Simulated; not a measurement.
Born–Oppenheimer molecular dynamics of BH4NO (7 atoms, charge 0, multiplicity 1). It goes on from the last frame of an earlier run, with new velocities.

These are results of an electronic-structure code, RKS B3LYP-D4/def2-SVP, not measurements.

- ensemble: NVT, Langevin thermostat
- time step: 1 fs
- steps asked: 250
- set temperature: 300 K
- friction: 0.001 /fs
- seed: 223467

Frames 10 fs apart, positions in Å.

Velocities at 0 fs (Å/ps):

```
B 0.79 -11.99 0.66
H 14.25 8.57 -9.47
N -4.56 1.07 -1.74
H -9.05 12.93 -8.70
H -0.56 26.03 6.49
O 3.44 3.42 0.26
H -4.27 11.92 24.66
```

```xyz
7
Properties=species:S:1:pos:R:3 time_fs=0 energy_less_start_eV=0.000 T=257
B 0.029 -0.040 -0.108
H 0.001 0.555 0.934
N 1.276 0.030 -0.776
H 1.542 -0.542 -1.581
H 2.030 0.401 -0.185
O -0.962 -0.722 -0.716
H -1.838 -0.849 -0.322
7
Properties=species:S:1:pos:R:3 time_fs=10 energy_less_start_eV=0.020 T=235
B 0.079 -0.101 -0.098
H -0.076 0.503 0.943
N 1.249 0.047 -0.774
H 1.494 -0.375 -1.667
H 2.060 0.580 -0.399
O -0.970 -0.720 -0.722
H -1.713 -0.658 -0.064
7
Properties=species:S:1:pos:R:3 time_fs=20 energy_less_start_eV=0.037 T=247
B 0.072 -0.090 -0.086
H -0.126 0.234 1.093
N 1.316 0.073 -0.800
H 1.271 -0.262 -1.761
H 2.081 0.743 -0.576
O -1.000 -0.734 -0.697
H -1.754 -0.687 -0.080
7
Properties=species:S:1:pos:R:3 time_fs=30 energy_less_start_eV=0.048 T=228
B 0.083 -0.092 -0.085
H 0.157 0.180 1.107
N 1.294 0.074 -0.815
H 1.249 -0.033 -1.829
H 2.017 0.780 -0.604
O -0.999 -0.729 -0.658
H -1.805 -0.881 -0.209
7
Properties=species:S:1:pos:R:3 time_fs=40 energy_less_start_eV=0.021 T=250
B 0.117 -0.138 -0.052
H 0.156 0.286 1.067
N 1.224 0.091 -0.861
H 1.268 0.073 -1.870
H 1.891 0.673 -0.367
O -0.970 -0.711 -0.641
H -1.633 -0.926 -0.008
7
Properties=species:S:1:pos:R:3 time_fs=50 energy_less_start_eV=-0.067 T=337
B 0.135 -0.169 -0.053
H 0.081 0.129 1.120
N 1.212 0.152 -0.876
H 1.247 0.030 -1.882
H 2.064 0.550 -0.551
O -0.970 -0.718 -0.603
H -1.578 -0.940 0.115
7
Properties=species:S:1:pos:R:3 time_fs=60 energy_less_start_eV=0.097 T=162
B 0.158 -0.159 -0.043
H 0.340 -0.138 1.183
N 1.249 0.223 -0.892
H 1.059 -0.073 -1.851
H 2.181 0.456 -0.670
O -1.006 -0.754 -0.568
H -1.723 -0.981 0.070
7
Properties=species:S:1:pos:R:3 time_fs=70 energy_less_start_eV=-0.087 T=350
B 0.199 -0.211 -0.018
H 0.447 -0.162 1.188
N 1.193 0.254 -0.919
H 1.170 0.060 -1.919
H 2.135 0.389 -0.610
O -0.974 -0.741 -0.538
H -1.639 -0.903 0.160
7
Properties=species:S:1:pos:R:3 time_fs=80 energy_less_start_eV=0.079 T=187
B 0.249 -0.282 -0.040
H 0.427 -0.159 1.134
N 1.136 0.267 -0.939
H 1.138 0.267 -1.945
H 2.040 0.458 -0.513
O -0.926 -0.699 -0.485
H -1.517 -0.875 0.236
7
Properties=species:S:1:pos:R:3 time_fs=90 energy_less_start_eV=-0.100 T=388
B 0.294 -0.285 -0.024
H 0.648 -0.372 1.128
N 1.179 0.290 -0.960
H 0.890 0.417 -1.913
H 2.075 0.760 -0.730
O -0.965 -0.697 -0.449
H -1.523 -0.986 0.257
7
Properties=species:S:1:pos:R:3 time_fs=100 energy_less_start_eV=0.080 T=190
B 0.328 -0.278 -0.013
H 0.781 -0.611 1.079
N 1.205 0.314 -0.989
H 0.715 0.557 -1.838
H 2.061 0.902 -0.896
O -0.973 -0.679 -0.409
H -1.450 -1.168 0.285
7
Properties=species:S:1:pos:R:3 time_fs=110 energy_less_start_eV=-0.033 T=290
B 0.371 -0.319 -0.062
H 0.792 -0.605 1.068
N 1.141 0.335 -1.011
H 0.740 0.684 -1.873
H 2.012 0.774 -0.676
O -0.910 -0.629 -0.358
H -1.241 -1.281 0.299
```

Of the whole run (250 fs, mean temperature of the second half 287 K): A run of 0.25 ps of so small a system gives no equilibrium averages.

Time of the run: 5.8 min on 1 thread of Arm Neoverse V1, on a shared host, peak memory 0.1 GiB.
